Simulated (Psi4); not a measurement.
# U-r2SCAN/def2-TZVP (sweep point 3) run of SiH3S (SMILES [SiH2]S)

What is the vertical doublet–quartet gap of SiH3S at U-r2SCAN/def2-TZVP (sweep point 3)? 

Program for the calculation: Psi4 1.11.

## Step 1: Starting point

SiH3S: 5 atoms, total charge 0, spin state doublet. SMILES: `[SiH2]S`. The coordinates come from a PBE0-D4/def2-TZVP relaxation. This is one conformer, not always the lowest.

Bond lengths: Si1–S2 2.132 Å, Si1–H3 1.492 Å, Si1–H4 1.488 Å, S2–H5 1.344 Å. Angles: Si1–S2–H5 94.7°, S2–Si1–H3 111.4°, S2–Si1–H4 105.0°, H3–Si1–H4 110.5°.

## Step 2: The energy at U-r2SCAN/def2-TZVP (sweep point 3)

The input, calc.py:

```python
import psi4

psi4.set_memory(1600000000)
psi4.set_num_threads(1)
psi4.set_output_file('output.dat', False)

geom = psi4.geometry("""
0 2
Si    -0.096300    -0.694000    -0.309300
S      0.273100     1.406000    -0.294500
H     -0.094500    -1.256800     1.073000
H     -1.440300    -0.843200    -0.929900
H      1.407800     1.314300     0.419300
symmetry c1
""")

psi4.set_options({
    'basis': 'def2-TZVP',
    'reference': 'uks',
    'puream': True,
    'scf_type': 'pk',
    'dft_radial_points': 99,
    'dft_spherical_points': 590,
    'maxiter': 150,
})

energy_value = psi4.energy('R2SCAN', molecule=geom)
print(f'R2SCAN energy: {energy_value:.10f} Eh')
```

Command:

```
python calc.py
```

output.dat:

```text
[...]
  Running in c1 symmetry.
[...]
  Nuclear repulsion =   80.927895414172028
[...]
  Multiplicity = 2
[...]
  Nalpha       = 17
  Nbeta        = 16
[...]
    Number of basis functions: 92
[...]
   @UKS iter   1:  -689.34274968193904   -2.09217e-01   5.41088e-03 ADIIS/DIIS
[...]
   @UKS iter   9:  -689.42720898374625   -2.14068e-08   3.45594e-07 DIIS
[...]
   @S^2 Observed:                7.546129641E-01
[...]
    Orbital Energies [Eh]
    ---------------------
    Alpha Occupied:
       1A    -88.545122     2A    -65.844751     3A     -7.859521
       4A     -5.804152     5A     -5.801434     6A     -5.797624
       7A     -5.222346     8A     -3.566995     9A     -3.563773
      10A     -3.561801    11A     -0.710372    12A     -0.498495
      13A     -0.398038    14A     -0.334700    15A     -0.322591
      16A     -0.272104    17A     -0.193227
    Alpha Virtual:
      18A     -0.016691    19A     -0.010333    20A      0.018643
      21A      0.038109    22A      0.134010    23A      0.145667
      24A      0.153564    25A      0.156796    26A      0.173929
[...]
  @UKS Final Energy:  -689.42720898374625
   => Energetics <=
    Nuclear Repulsion Energy =             80.9278954141720277
    One-Electron Energy =               -1114.1039940043451679
    Two-Electron Energy =                 391.4058053492151998
    DFT Exchange-Correlation Energy =     -47.6569157427883709
    Empirical Dispersion Energy =           0.0000000000000000
    VV10 Nonlocal Energy =                  0.0000000000000000
    Total Energy =                       -689.4272089837462545
[...]
 Multipole Moments:
 ------------------------------------------------------------------------------------
     Multipole            Electronic (a.u.)      Nuclear  (a.u.)        Total (a.u.)
 ------------------------------------------------------------------------------------
 L = 1.  Multiply by 2.5417464519 to convert [e a0] to [Debye]
 Dipole X            :          0.6308005           -0.3823928            0.2484078
 Dipole Y            :          1.6662928           -1.8386631           -0.1723703
 Dipole Z            :         -1.1172245            1.3077779            0.1905534
 Magnitude           :                                                    0.3573913
[...]
```

The script printed:

```text
R2SCAN energy: -689.4272089837 Eh
```

Run time: 33 s. Hardware: 1 thread of Intel Xeon Platinum 8488C (Sapphire Rapids), shared host; peak memory 0.88 GiB.

## Step 3: The quartet, same level

The input, run.py:

```python
import psi4

psi4.set_memory(1600000000)
psi4.set_num_threads(1)
psi4.set_output_file('run.log', False)

mol = psi4.geometry("""
0 4
Si    -0.096300    -0.694000    -0.309300
S      0.273100     1.406000    -0.294500
H     -0.094500    -1.256800     1.073000
H     -1.440300    -0.843200    -0.929900
H      1.407800     1.314300     0.419300
units angstrom
symmetry c1
""")

psi4.set_options({
    'basis': 'def2-TZVP',
    'reference': 'uks',
    'puream': True,
    'scf_type': 'pk',
    'dft_radial_points': 99,
    'dft_spherical_points': 590,
    'maxiter': 150,
})

e_tot = psi4.energy('r2scan', molecule=mol)
print(f'total energy {e_tot:.8f} hartree = {e_tot * 27.211386:.5f} eV')
```

Command:

```
python run.py
```

run.log:

```text
[...]
  Running in c1 symmetry.
[...]
  Nuclear repulsion =   80.927895414172028
[...]
  Multiplicity = 4
[...]
  Nalpha       = 18
  Nbeta        = 15
[...]
    Number of basis functions: 92
[...]
   @UKS iter   1:  -689.09261010110686    4.09230e-02   5.45825e-03 DIIS/ADIIS
[...]
   @UKS iter  18:  -689.21196734583032   -2.45631e-08   7.02243e-07 DIIS
[...]
   @S^2 Observed:                3.760828263E+00
[...]
    Orbital Energies [Eh]
    ---------------------
    Alpha Occupied:
       1A    -88.613266     2A    -65.867400     3A     -7.923465
       4A     -5.875510     5A     -5.864454     6A     -5.862226
       7A     -5.244644     8A     -3.590321     9A     -3.586006
      10A     -3.583480    11A     -0.774985    12A     -0.523520
      13A     -0.431932    14A     -0.370094    15A     -0.365793
      16A     -0.341479    17A     -0.225726    18A     -0.061749
    Alpha Virtual:
      19A     -0.045610    20A     -0.003198    21A      0.013980
      22A      0.098854    23A      0.113584    24A      0.122443
      25A      0.129013    26A      0.149537    27A      0.166303
[...]
  @UKS Final Energy:  -689.21196734583032
   => Energetics <=
    Nuclear Repulsion Energy =             80.9278954141720277
    One-Electron Energy =               -1112.6802485660718958
    Two-Electron Energy =                 390.1827992722527370
    DFT Exchange-Correlation Energy =     -47.6424134661832142
    Empirical Dispersion Energy =           0.0000000000000000
    VV10 Nonlocal Energy =                  0.0000000000000000
    Total Energy =                       -689.2119673458303168
[...]
 Multipole Moments:
 ------------------------------------------------------------------------------------
     Multipole            Electronic (a.u.)      Nuclear  (a.u.)        Total (a.u.)
 ------------------------------------------------------------------------------------
 L = 1.  Multiply by 2.5417464519 to convert [e a0] to [Debye]
 Dipole X            :          0.0526960           -0.3823928           -0.3296968
 Dipole Y            :          1.6319796           -1.8386631           -0.2066835
 Dipole Z            :         -1.4984063            1.3077779           -0.1906284
 Magnitude           :                                                    0.4333096
[...]
```

The script printed:

```text
total energy -689.21196735 hartree = -18754.41288 eV
```

Run time: 58 s. Hardware: 1 thread of Intel Xeon Platinum 8488C (Sapphire Rapids), shared host; peak memory 0.88 GiB.

## Step 4: Outcome

Level: U-r2SCAN/def2-TZVP (sweep point 3).

```
                                        quantity          value
                           doublet: total energy  -689.42721 Eh
                          doublet: dipole moment         0.91 D
     doublet: HOMO energy (highest over α and β)       -5.26 eV
      doublet: LUMO energy (lowest over α and β)       -2.98 eV
                                   doublet: ⟨S²⟩          0.755
                           quartet: total energy  -689.21197 Eh
                          quartet: dipole moment         1.10 D
     quartet: HOMO energy (highest over α and β)       -1.68 eV
                                   quartet: ⟨S²⟩          3.761
vertical energy of the quartet above the doublet       5.857 eV
```

**Reading.** At this shape the quartet lies 5.86 eV (135 kcal/mol) above the doublet.
